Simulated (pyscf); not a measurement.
# Addition across a multiple bond or ene-type step: H₃Si–As=GaH + H₂ → H₃Si–AsH–GaH₂

Gas phase, singlet surface, charge 0. Bonds broken: H3–H6. Bonds formed: As1–H3, Ga2–H6. Optimised with ωB97X-D3(BJ)/def2-SVP in PySCF.

Transition state (Å):

```xyz
9

As     0.5532     1.7334     0.5733
Ga     0.8156     0.1589    -1.0792
H      1.1113    -0.2248     0.6486
H      1.6107    -0.2600    -2.3468
Si    -1.2256     0.5937     1.5594
H      0.8778    -1.1270     0.1236
H     -1.1429    -0.8829     1.3176
H     -1.2108     0.8539     3.0296
H     -2.5358     1.0712     1.0283
```

One imaginary mode, 1432i cm⁻¹; descent along it reached the two sides named, in the forms told below.

```tsv
bond	change	reactant side (Å)	saddle	product side
H3–H6	breaks	0.761	1.070	4.3
As1–H3	forms	3.8	2.037	1.521
Ga2–H6	forms	3.4	1.762	1.564
```

Electronic energies relative to the separated reactants (kJ/mol):

| level | barrier | reaction energy | reverse barrier |
|---|---|---|---|
| ωB97X-D3(BJ)/def2-TZVP | 131.3 | -97.4 | 228.8 |
| PBE/def2-TZVP | 103.1 | -70.1 | 173.2 |
| r²SCAN/def2-TZVP | 107.7 | -81.9 | 189.6 |
| B3LYP-D3(BJ)/def2-TZVP | 119.7 | -75.0 | 194.7 |
| PBE0-D3(BJ)/def2-TZVP | 106.5 | -88.3 | 194.7 |
| M06-2X/def2-TZVP | 128.4 | -71.7 | 200.1 |
| ωB97M-D3(BJ)/def2-TZVP | 124.5 | -89.9 | 214.4 |
| HF/def2-TZVP | 172.5 | -89.5 | 262.0 |

With ωB97M-D3(BJ)/def2-TZVP energies and thermal terms (ideal gas, 1 atm, RRHO with modes under 100 cm⁻¹ raised to 100, one conformer, R ln 2 for rigid chiral ones), in kJ/mol:

```
T (K)    ΔH‡    ΔG‡     ΔH     ΔG
-----  -----  -----  -----  -----
298    123.5  159.9  -82.6  -47.4
600    120.2  198.4  -83.9  -10.9
900    119.9  237.6  -82.5  +25.4
1200   121.1  276.7  -79.6  +60.9
```

On the reactant side the descent ends in an adduct with a Ga–Si contact (not fully relaxed), 4.6 kJ/mol under the separated species and 135.9 kJ/mol under the saddle at ωB97X-D3(BJ)/def2-TZVP. At the saddle there is also a short Ga–H contact that neither side keeps. H₃Si–As=GaH and H₃Si–AsH–GaH₂ are both sharply bent at As, which brings Ga close to Si; this is no ordinary dative bond, as the silyl silicon has no lone pair. H₃Si–As=GaH lies 39.7 kJ/mol over its isomer H₃Si–AsH–Ga [singlet], and others may lie lower still (electronic energy, ωB97M-D3(BJ)). This is the saddle that the search found; another between the same sides may lie lower. Elements up to Kr have no core potential and no relativistic terms here.
